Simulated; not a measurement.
System: 4H SiC. Method: G0W0@PBE (unnamed code hard PAW, contour deformation).

The same calculation (at the measured cell, 10.360 Å³/atom) with different numerical settings; throughout: k mesh 3×3×1:

```json
[
 {"run": "1", "response cutoff (eV)": "100", "empty bands": "346", "quasiparticle gap on the mesh (eV)": "3.679", "quasiparticle gap at Γ (eV)": "5.997"},
 {"run": "2", "response cutoff (eV)": "150", "empty bands": "635", "quasiparticle gap on the mesh (eV)": "3.812", "quasiparticle gap at Γ (eV)": "6.087"},
 {"run": "3", "response cutoff (eV)": "200", "empty bands": "978", "quasiparticle gap on the mesh (eV)": "3.875", "quasiparticle gap at Γ (eV)": "6.130"},
 {"run": "4", "response cutoff (eV)": "250", "empty bands": "1367", "quasiparticle gap on the mesh (eV)": "3.907", "quasiparticle gap at Γ (eV)": "6.150"},
 {"run": "5", "response cutoff (eV)": "300", "empty bands": "1796", "quasiparticle gap on the mesh (eV)": "3.927", "quasiparticle gap at Γ (eV)": "6.163"},
 {"run": "6", "response cutoff (eV)": "400", "empty bands": "2766", "quasiparticle gap on the mesh (eV)": "3.947", "quasiparticle gap at Γ (eV)": "6.175"}
]
```

In the column quasiparticle gap on the mesh (eV) the first row differs from the last by -0.268 and the next to last by -0.020.

The last row is no converged limit: other settings stay fixed. The 3×3×1 mesh also misses the M point, where 4H SiC has its conduction band minimum, so the gap on the mesh lies well above the true indirect gap; the rows show only the effect of the response cutoff and empty bands.
